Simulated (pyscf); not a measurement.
H₂O (SMILES O) + H₃C–CH⁺–CH₃ (SMILES C[CH+]C) → H₃C–CH₂–CH₂–OH₂⁺ (SMILES CCC[OH2+]) (1,2-hydride shift from a methyl group to the cationic carbon, with water attaching to that methyl carbon; singlet surface; C–H broken, C–O, C–H formed). PySCF, gas phase, ωB97X-D3(BJ)/def2-SVP geometries. Electronic energies in eV from the separated reactants, without zero-point energy.

| level | barrier | reaction energy |
|---|---|---|
| ωB97X-D3(BJ)/def2-TZVP | -0.03 | -1.01 |
| PBE/def2-TZVP | ___ | ___ |
| r²SCAN/def2-TZVP | 0.00 | -0.92 |
| B3LYP-D3(BJ)/def2-TZVP | -0.01 | -0.86 |
| ωB97M-D3(BJ)/def2-TZVP | -0.04 | -0.97 |
| HF/def2-TZVP | ___ | -0.66 |

**Question.** Complete the blanks.

**Answer.** 
- PBE/def2-TZVP, barrier: -0.01
- PBE/def2-TZVP, reaction energy: -0.87
- HF/def2-TZVP, barrier: 0.17

On the reactant side the descent ends in a bound adduct, 0.62 eV under the separated species and 0.59 eV under the saddle at ωB97X-D3(BJ)/def2-TZVP. At ωB97X-D3(BJ)/def2-TZVP, PBE, B3LYP-D3(BJ), ωB97M-D3(BJ) the saddle lies slightly under the separated reactants in electronic energy, which points to a path from their complex (located at ωB97X-D3(BJ) alone). Zero-point energy, left out here, is larger at the saddle than in the reactants and lifts it above them at ωB97X-D3(BJ). This is the saddle that the search found; another between the same sides may lie lower.
